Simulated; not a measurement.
# Abstraction of H: C2H2O + C4H9O → C2HO + C4H10O

Species: C2H2O (ethynol) `C#CO`, singlet; C4H9O `[CH2]COCC`, doublet; C2HO (ethynyloxy radical) `C#C[O]`, doublet; C4H10O (diethyl ether) `CCOCC`, singlet. A radical takes H: the energy is the difference in strength between the O–H bond broken and the C–H bond made.

Shapes, held fixed at every level: PBE0-D4/def2-TZVP. Flexible molecules stand in one conformer, not always the lowest. Programs: an electronic-structure code. Electronic energies: no zero-point or thermal term.

```
               level                    kind  ΔE (kJ/mol)  less CCSD(T)/CBS estimate
      MP2/def2-TZVPP     perturbation theory       -125.2                       +6.3
   PBE-D4/def2-TZVPP                     GGA       -155.2                      -23.7
  wB97M-V/def2-TZVPP  range-separated hybrid       -141.2                       -9.7
  wB97X-V/def2-TZVPP  range-separated hybrid       -145.8                      -14.3
  CCSD(T)/def2-TZVPP   coupled cluster or CI       -137.2                       -5.7
     CCSD/def2-TZVPP   coupled cluster or CI       -132.2                       -0.7
CCSD(T)/CBS estimate   coupled cluster or CI       -131.5                        0.0
```

The highest level, CCSD(T)/CBS estimate, gives ΔE = -131.5 kJ/mol; the levels span -155.2 to -125.2. The column of differences is taken from that level and isn't an error. No measured value is set beside it here. Spin contamination: C2HO (⟨S²⟩ up to 0.81). Open shells run unrestricted. The CBS estimate extrapolates MP2 from def2-TZVPP and def2-QZVPP and adds CCSD(T) − MP2 in the triple-zeta set, cores frozen.

Time and hardware: 19 of the runs behind this (inputs of 4 to 15 atoms) took 0.5 s to 2.9 min of wall time each (median 8.5 s), on 2 to 4 threads of various AMD EPYC, Arm Neoverse and Intel Xeon processors (where recorded), plus one NVIDIA H100 GPU for 4 of the runs. Some hosts and some GPUs were shared, so the times are rough. The program was a development build.
